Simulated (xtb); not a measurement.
Here is a job for xtb. It sets five unpaired electrons on the trimethylamine cation, a highly excited sextet (the ground state is a doublet), at a fixed geometry that isn't relaxed for this state. The gap closes, and xtb's electronic smearing spreads electrons over near-degenerate orbitals, so the result belongs to a fractionally occupied state and not to one pure sextet configuration.
```
$ xtb mol.xyz --gfn 2 --chrg 1 --uhf 5 --json

# file mol.xyz
13

C     -0.35994749     1.33972464     0.25749879
N     -0.00000000     0.00000000    -0.00000000
C      1.30503589    -0.44877053     0.29362609
C     -0.94508840    -0.89095411    -0.55112489
H      0.29490710     2.03132563    -0.28835847
H     -0.22048513     1.58398674     1.31862692
H     -1.39421123     1.53282426    -0.02045677
H      1.79431965    -0.84151593    -0.60718414
H      1.27892742    -1.28885482     0.99980125
H      1.91441449     0.35017434     0.71146941
H     -1.31613840    -0.51880136    -1.51493547
H     -0.52020326    -1.88299860    -0.69101265
H     -1.83153063    -0.96614026     0.09204992
```

Question: What does this run give for the total energy, partial charges in atom order?

Answer: 
```
Property                                                                                                                                             Value
-----------------------------  ---------------------------------------------------------------------------------------------------------------------------
total energy                                                                                                                                 -12.391009 Ha
partial charges in atom order  C1 -0.10, N2 -0.12, C3 -0.10, C4 -0.10, H5 0.14, H6 0.14, H7 0.18, H8 0.14, H9 0.14, H10 0.18, H11 0.14, H12 0.18, H13 0.14
```
